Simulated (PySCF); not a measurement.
Species: C5H10S.
SMILES with atom numbers: `[CH3:1][CH2:2][CH2:3][C@@H:4]1[CH2:5][S:6]1` (hydrogens: H7, H8, H9 on C1; H10, H11 on C2; H12, H13 on C3; H14 on C4; H15, H16 on C5)

The closed-shell SCF was solved with PySCF and density fitting under several settings on one GFN2-xTB geometry (grid level 2 and gas phase unless stated).

```tsv
settings	basis functions	SCF cycles	E (Eh)	HOMO (eV)	LUMO (eV)	dipole (D)
PBE0/pcSseg-1	159	12	-594.3044	-6.46	0.44	2.04
CAM-B3LYP/def2-SVPD	207	12	-594.3615	-7.84	1.07	2.00
PBE0/pcSseg-0	78	12	-593.4264	-6.60	0.69	2.13
PBE0/6-311G**, fitting basis def2-universal-jkfit	176	10	-594.4060	-6.47	0.35	2.13
```

Task: Estimate the row for these settings: mPW1PW91/6-311+G(2d,p), start guess atom, fitting basis def2-qzvpp-jkfit.

Result: 
```tsv
settings	basis functions	SCF cycles	E (Eh)	HOMO (eV)	LUMO (eV)	dipole (D)
mPW1PW91/6-311+G(2d,p), start guess atom, fitting basis def2-qzvpp-jkfit	230	11	-594.7729	-6.48	0.01	1.99
```

Task: Over all rows, what range does the HOMO–LUMO gap span?

Result: From 6.49 eV (mPW1PW91/6-311+G(2d,p), start guess atom, fitting basis def2-qzvpp-jkfit) to 8.91 eV (CAM-B3LYP/def2-SVPD). The functional of the narrowest has 25 % exact exchange, that of the widest range-separated exact exchange.

Task: And the dipole moment?

Result: From 1.99 D to 2.13 D; the largest is 1.07 times the smallest, and the median is 2.04 D.

Task: Compare two rows with the functional PBE0: PBE0/6-311G**, fitting basis def2-universal-jkfit and PBE0/pcSseg-0. Which energy is lower, and by how much?

Result: PBE0/6-311G**, fitting basis def2-universal-jkfit (176 functions) lies 0.9796 Eh or 615 kcal/mol below PBE0/pcSseg-0 (78 functions).

Cycle counts include a coarse-grid stage where the run had one. All basis functions are spherical, in the Pople sets too.

Shape of the structure used: `[CH3:1][CH2:2][CH2:3][C@@H:4]1[CH2:5][S:6]1`: C1–C2–C3–C4 -179°, C2–C3–C4–C5 154°.

One conformer stands for the species.

Wall times with 16 atoms in the input: PBE0/pcSseg-0 NMR shielding, 24 s; PBE0/pcSseg-1 NMR shielding, 70 s; PBE0/6-311G** indirect spin-spin coupling, 76 s; TDDFT CAM-B3LYP/def2-SVPD, 86 s; mPW1PW91/6-311+G(2d,p) NMR shielding, 1.7 min. They ran on one thread (processor not recorded). Each time covers all that its run computed.
